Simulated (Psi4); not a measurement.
**BCl2 (SMILES Cl[B]Cl) at UTPSS/cc-pVDZ-DK (sfX2C, sweep point 1)**

What is the vertical doublet–quartet gap of BCl2 at UTPSS/cc-pVDZ-DK (sfX2C, sweep point 1)? 

The calculation is run with Psi4 1.11.

## (1) The system as given

BCl2: 3 atoms, total charge 0, spin state doublet. As SMILES, `Cl[B]Cl`. The shape is that of a PBE0-D4/def2-TZVP optimisation.

Bond lengths: Cl1–B2 1.720 Å, B2–Cl3 1.720 Å. Angles: Cl1–B2–Cl3 125.4°.

## (2) A single-point energy at UTPSS/cc-pVDZ-DK (sfX2C, sweep point 1)

Input file bcl2.in:

```
memory 1600 MB

molecule geom {
  0 2
  Cl     0.70203326    -2.88296618     0.05669178
  B     -0.87664395    -0.09505322    -0.48547064
  Cl     0.15401268     2.85556515     0.40383447
  units au
  symmetry c1
}

set basis cc-pVDZ-DK
set reference uks
set puream true
set scf_type pk
set dft_radial_points 99
set dft_spherical_points 590
set maxiter 150
set relativistic x2c

energy_value, wavefunction = energy("tpss", return_wfn=True)
print_variables()
```

The run is started by

```console
$ psi4 -n 1 bcl2.in bcl2.out
```

bcl2.out:

```text
[...]
  Running in c1 symmetry.
[...]
  Nuclear repulsion =  102.359078380213518
[...]
  Multiplicity = 2
[...]
  Nalpha       = 20
  Nbeta        = 19
[...]
    Number of basis functions: 50
[...]
    WARNING: The X2C and Dirac Hamiltonians have substatially different eigenvalues!
             This is probably caused by the recontraction of the basis set.
[...]
   @UKS iter   1:  -948.08504174735594    7.88153e-03   6.09806e-03 ADIIS/DIIS
[...]
   @UKS iter   8:  -948.14800587575519   -6.02066e-08   6.03794e-07 DIIS
[...]
   @S^2 Observed:                7.533373095E-01
[...]
    Orbital Energies [Eh]
    ---------------------
    Alpha Occupied:
       1A   -101.378148     2A   -101.378136     3A     -9.332498
       4A     -9.332482     5A     -7.049671     6A     -7.049659
       7A     -7.043678     8A     -7.043665     9A     -7.041853
      10A     -7.041840    11A     -6.713956    12A     -0.829300
      13A     -0.799952    14A     -0.480093    15A     -0.410070
      16A     -0.360201    17A     -0.359161    18A     -0.315836
      19A     -0.303243    20A     -0.191335
    Alpha Virtual:
      21A     -0.096132    22A      0.058340    23A      0.108203
      24A      0.201730    25A      0.217077    26A      0.263071
[...]
  @UKS Final Energy:  -948.14800587575519
   => Energetics <=
    Nuclear Repulsion Energy =            102.3590783802135178
    One-Electron Energy =               -1510.9045988123375537
    Two-Electron Energy =                 521.3001716574499369
    DFT Exchange-Correlation Energy =     -60.9026571010810684
    Empirical Dispersion Energy =           0.0000000000000000
    VV10 Nonlocal Energy =                  0.0000000000000000
    Total Energy =                       -948.1480058757551888
[...]
 Multipole Moments:
 ------------------------------------------------------------------------------------
     Multipole            Electronic (a.u.)      Nuclear  (a.u.)        Total (a.u.)
 ------------------------------------------------------------------------------------
 L = 1.  Multiply by 2.5417464519 to convert [e a0] to [Debye]
 Dipole X            :         -0.2766088            0.4527417            0.1761329
 Dipole Y            :         -0.0152880            0.0248715            0.0095834
 Dipole Z            :         -0.0000000           -0.0000000           -0.0000000
 Magnitude           :                                                    0.1763934
[...]
```

Run time: 12 s. Hardware: 1 thread of Intel Xeon Platinum 8488C (Sapphire Rapids), shared host; peak memory 0.85 GiB.

## (3) The quartet

Input file bcl2.inp:

```
memory 1600 mb

molecule system {
  0 4
  Cl     0.70203326    -2.88296618     0.05669178
  B     -0.87664395    -0.09505322    -0.48547064
  Cl     0.15401268     2.85556515     0.40383447
  units au
  symmetry c1
}

set {
  basis cc-pVDZ-DK
  reference uks
  puream true
  scf_type pk
  dft_radial_points 99
  dft_spherical_points 590
  maxiter 150
  relativistic x2c
}

energy("tpss")
print_variables()
```

The run is started by

```console
$ psi4 -n 1 bcl2.inp bcl2.out
```

bcl2.out:

```text
[...]
  Running in c1 symmetry.
[...]
  Nuclear repulsion =  102.359078380213518
[...]
  Multiplicity = 4
[...]
  Nalpha       = 21
  Nbeta        = 18
[...]
    Number of basis functions: 50
[...]
    WARNING: The X2C and Dirac Hamiltonians have substatially different eigenvalues!
             This is probably caused by the recontraction of the basis set.
[...]
   @UKS iter   1:  -947.79941231418684    2.93511e-01   8.91384e-03 DIIS/ADIIS
[...]
   @UKS iter   9:  -947.94162069778395   -6.00727e-08   9.87042e-07 DIIS
[...]
   @S^2 Observed:                3.754340856E+00
[...]
    Orbital Energies [Eh]
    ---------------------
    Alpha Occupied:
       1A   -101.420947     2A   -101.420942     3A     -9.372667
       4A     -9.372656     5A     -7.093250     6A     -7.093245
       7A     -7.085942     8A     -7.085938     9A     -7.079435
      10A     -7.079432    11A     -6.625861    12A     -0.858729
      13A     -0.833309    14A     -0.493884    15A     -0.421765
      16A     -0.399070    17A     -0.374291    18A     -0.361201
      19A     -0.337715    20A     -0.168688    21A     -0.096497
    Alpha Virtual:
      22A      0.044006    23A      0.109342    24A      0.206561
      25A      0.213839    26A      0.271986    27A      0.296763
[...]
  @UKS Final Energy:  -947.94162069778395
   => Energetics <=
    Nuclear Repulsion Energy =            102.3590783802135178
    One-Electron Energy =               -1509.8799631398419479
    Two-Electron Energy =                 520.4764276690968927
    DFT Exchange-Correlation Energy =     -60.8971636072524660
    Empirical Dispersion Energy =           0.0000000000000000
    VV10 Nonlocal Energy =                  0.0000000000000000
    Total Energy =                       -947.9416206977839465
[...]
 Multipole Moments:
 ------------------------------------------------------------------------------------
     Multipole            Electronic (a.u.)      Nuclear  (a.u.)        Total (a.u.)
 ------------------------------------------------------------------------------------
 L = 1.  Multiply by 2.5417464519 to convert [e a0] to [Debye]
 Dipole X            :          0.2329910            0.4527417            0.6857327
 Dipole Y            :          0.0128000            0.0248715            0.0376714
 Dipole Z            :          0.0000000           -0.0000000            0.0000000
 Magnitude           :                                                    0.6867666
[...]
```

Wall time 14 s (1 thread of Intel Xeon Platinum 8488C (Sapphire Rapids), shared host); peak memory 0.86 GiB.

## (4) Outcome

At UTPSS/cc-pVDZ-DK (sfX2C, sweep point 1):

```
                                        quantity          value
                           doublet: total energy  -948.14801 Eh
                          doublet: dipole moment         0.45 D
     doublet: HOMO energy (highest over α and β)       -5.21 eV
      doublet: LUMO energy (lowest over α and β)       -2.75 eV
                                   doublet: ⟨S²⟩          0.753
                           quartet: total energy  -947.94162 Eh
                          quartet: dipole moment         1.75 D
     quartet: HOMO energy (highest over α and β)       -2.63 eV
                                   quartet: ⟨S²⟩          3.754
vertical energy of the quartet above the doublet       5.616 eV
```

In words: At this shape the quartet lies 5.62 eV (130 kcal/mol) above the doublet.
